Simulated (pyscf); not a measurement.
**Routes from BH₃ + H₃C–OH**

Candidate steps break at most two bonds and form at most two. Each was searched with GFN2-xTB (tblite) first. PySCF, gas phase, ωB97X-D3(BJ)/def2-SVP geometries. Energies: ωB97M-D3(BJ)/def2-TZVP, kcal/mol, from the separated reactants, singlet surface; ΔG‡ with ideal gas, 1 atm, RRHO with modes under 100 cm⁻¹ raised to 100, one conformer, R ln 2 for chiral ones without a mode under 150 cm⁻¹.

```tsv
products	type	ΔE‡	ΔE	ΔG‡ 298 K	ΔG‡ 900 K	ν‡ (cm⁻¹)
H₂B–O–CH₃ + H₂	four-centre exchange	4.2	-33.9	14.1	35.1	1394i
H₂B–CH₂–OH + H₂	four-centre exchange	17.4	+1.8	27.7	48.0	1103i
H₂B–OH + CH₄	four-centre exchange	41.0	-61.6	51.8	72.4	1099i
```

Row 1: On the reactant side the descent ends in an adduct with a B–O contact, 20.6 kcal/mol under the separated species and 25.5 kcal/mol under the saddle at ωB97X-D3(BJ)/def2-TZVP. Row 3: On the reactant side the descent ends in an adduct with a B–O contact, 20.6 kcal/mol under the separated species and 64.3 kcal/mol under the saddle at ωB97X-D3(BJ)/def2-TZVP. 

Plain bond fissions and candidates not yet searched are not listed, and one of them may be faster. Each barrier is that of the saddle found; lower ones may exist.
